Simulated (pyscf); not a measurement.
**Elimination: F–C•(F)–O–Si(F)(F)–F (SMILES F[C](F)O[Si](F)(F)F) → O=C•–F (SMILES O=[C]F) + F–Si(F)(F)–F (SMILES F[Si](F)(F)F)**

Gas phase, doublet surface, charge 0. Bonds broken: C2–F3, O4–Si5. Bonds formed: F3–Si5. Optimised with ωB97X-D3(BJ)/def2-SVP in PySCF.

Transition state (Å):

```xyz
8

F      0.4727     2.1572    -0.8277
C     -0.3974     1.3956    -0.2600
F      0.3483     0.7334     1.1637
O     -0.7141     0.2818    -0.7161
Si    -0.4595    -0.8422     0.7966
F     -1.8670    -0.5829     1.5065
F     -0.5654    -2.0765    -0.2280
F      0.5384    -1.5239     1.8593
```

One imaginary mode, 295i cm⁻¹; descent along it reached the two sides named.

| bond | change | reactant side (Å) | saddle | product side |
|---|---|---|---|---|
| C2–F3 | breaks | 1.334 | 1.738 | 3.3 |
| O4–Si5 | breaks | 1.648 | 1.902 | 2.9 |
| F3–Si5 | forms | 3.0 | 1.808 | 1.593 |

Electronic energies relative to the reactant's lowest minimum found (kcal/mol):

| level | barrier | reaction energy |
|---|---|---|
| ωB97X-D3(BJ)/def2-TZVP | 31.1 | -4.6 |
| PBE/def2-TZVP | 26.0 | -8.6 |
| r²SCAN/def2-TZVP | 27.8 | -4.6 |
| B3LYP-D3(BJ)/def2-TZVP | 30.4 | -7.7 |
| PBE0-D3(BJ)/def2-TZVP | 31.3 | -2.8 |
| M06-2X/def2-TZVP | 33.5 | -2.6 |
| ωB97M-D3(BJ)/def2-TZVP | 29.7 | -7.5 |
| HF/def2-TZVP | 43.5 | -5.1 |

With ωB97M-D3(BJ)/def2-TZVP energies and thermal terms (ideal gas, 1 atm, RRHO with modes under 100 cm⁻¹ raised to 100, one conformer, R ln 2 for rigid chiral ones), in kcal/mol:

| T (K) | ΔH‡ | ΔG‡ | ΔH | ΔG |
|---|---|---|---|---|
| 298 | 28.4 | 29.3 | -9.5 | -20.3 |
| 600 | 28.1 | 30.3 | -10.1 | -31.1 |
| 900 | 27.7 | 31.5 | -11.2 | -41.4 |
| 1200 | 27.1 | 32.8 | -12.3 | -51.3 |

One saddle was located; it need not be the lowest between these sides.
